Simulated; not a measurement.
A made-up structure of C2H3S2 (charge -1), closed shell:

C1  (0.030, 0.693, 0.113)
C2  (1.087, -1.745, 0.695)
S3  (-0.058, -0.804, -0.100)
S4  (-1.563, -1.479, -1.399)
H5  (0.471, 0.925, 1.085)
H6  (-0.951, 1.161, 0.007)
H7  (0.684, 1.115, -0.659)
(Å)

It is relaxed with PBE-D4/def2-SVPD and then PBE0-D4/def2-TZVPD. Atoms count as bonded within 1.22 times the sum of their covalent radii (H–H: 0.88 Å). The end point is not checked to be a true minimum.

Q: Does its bonding change? (A judgement: the text doesn't fix the answer.)

A: By the calculation: No: no bond forms or breaks.

Where it ends: The first stage lowers the energy by 2.07 eV in 10 steps. It ends as C₂H₃S₂ ([C][S]([CH3])[S]), total charge -1:
```xyz
7
angstrom
C 0.0156 0.7861 0.0942
C 0.9266 -1.9205 0.8980
S 0.0318 -1.0523 -0.0352
S -1.3051 -1.2976 -1.5579
H 0.6983 1.0453 0.9030
H -1.0061 1.1057 0.3009
H 0.3389 1.1986 -0.8619
```

Labels in which every atom is bracketed show which atoms are joined, not bond orders.

For scale, one of the runs: PBE0-D4/def2-TZVPD relaxation, 193 basis functions, launched by `dft run in.yaml --threads 2 --pin off --events-out ev --progress --plain --max-ram 4352MiB`. Hardware: 2 CPU threads of an Arm Neoverse V1, shared host. Wall time about 40 s.
